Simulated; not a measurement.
Starting geometry of a relaxation: C2H (intended: SMILES [C]#C), all coordinates scaled by 1.25.

```xyz
3

C      1.4308     0.0950     0.0296
C     -0.0571     0.0174     0.0005
H     -1.3736    -0.1125    -0.0301
```
Charge 0, spin multiplicity 2.

Level of theory: frozen-core CCSD(T)/def2-TZVP, unrestricted as run.

Convergence was not reached. Cause: geometry relaxation stalled after 73 steps at max|allowed force component| = 9.24e-1 eV/Å: a line search along the steepest descent rejected every trial down to a displacement of 9.8e-6 Å, where the energy changed by +6.51e-1 eV against the -1.90e-5 eV the forces predict. The stretch itself had relaxed away early on; the energy then jumped between about -76.466 and -76.442 Eh at nearly identical geometries, which suggests that the unrestricted reference was switching between two solutions.

It made 73 energy evaluations.
